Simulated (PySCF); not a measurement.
Species: C4H11P.
SMILES: `C(PCC)C`

Torsions of this conformer, `[CH3:1][CH2:2][PH:3][CH2:4][CH3:5]`: C1–C2–P3–C4 168°, C2–P3–C4–C5 -169°.

The closed-shell ground state was solved at several levels (PySCF, density fitting, gas phase, non-relativistic). Geometry: PBE0-D3(BJ)/def2-SVP, one conformer, isolated molecule.

```csv
level,basis functions,HOMO (eV),LUMO (eV),gap (eV),dipole (D)
LC-wPBE/pcSseg-1,147,-9.32,3.10,12.42,1.40
PBE0/def2-SVP,129,-6.56,1.26,7.82,1.33
PBE0/def2-TZVP,227,-6.61,0.73,7.34,1.38
PBE0/6-31G,71,-6.42,1.60,8.02,1.64
PBE0/6-31G*,96,-6.48,1.41,7.89,1.49
"PBE0/6-311+G(2d,p)",209,-6.64,0.07,6.71,1.42
PBE0/STO-3G,40,-3.95,7.45,11.40,0.68
CAM-B3LYP/pcSseg-1,147,-7.96,1.86,9.82,1.30
BHandHLYP/pcSseg-1,147,-7.69,1.70,9.39,1.30
wB97X-D/pcSseg-1,147,-8.53,2.68,11.21,1.38
```

(1) Estimate the row for B97-2/pcSseg-1, a basis of 147 functions; the other rows only guide the guess.

(2) Over all these levels, which gives the widest orbital gap and which the narrowest?

(3) How much does the basis alone move the frontier levels among the 6 PBE0 rows?

(4) How far do the dipole and the HOMO energy spread over the levels?

## Answers

(1) HOMO -6.42 eV, LUMO 0.92 eV, gap 7.34 eV, dipole 1.36 D.

(2) LC-wPBE/pcSseg-1 (range-separated hybrid) has the widest, 12.42 eV, and PBE0/6-311+G(2d,p) (global hybrid, 25 % exact exchange) the narrowest, 6.71 eV. Functional and basis both differ between the two, so the spread mixes both effects.

(3) The HOMO by 2.69 eV and the LUMO by 7.38 eV. By rising basis size (HOMO, LUMO in eV): STO-3G -3.95, 7.45; 6-31G -6.42, 1.60; 6-31G* -6.48, 1.41; def2-SVP -6.56, 1.26; 6-311+G(2d,p) -6.64, 0.07; def2-TZVP -6.61, 0.73.

(4) The dipole runs from 0.68 to 1.64 D (mean 1.34 D) and the HOMO from -9.32 to -3.95 eV.

Timing: 11 timed runs behind this (inputs of 16 atoms) took 2.8 to 23 s of wall time each (median 11 s), on one thread of Arm Neoverse V2. Of these: PBE0/STO-3G NMR shielding, 2.8 s; PBE0/6-31G* NMR shielding, 7.1 s; B97-2/pcSseg-1 NMR shielding, 11 s; wB97X-D/pcSseg-1 NMR shielding, 14 s; LC-wPBE/pcSseg-1 NMR shielding, 19 s; PBE0/def2-TZVP NMR shielding, 23 s. This isn't a like-for-like benchmark. The hosts were shared, so the times are rough.
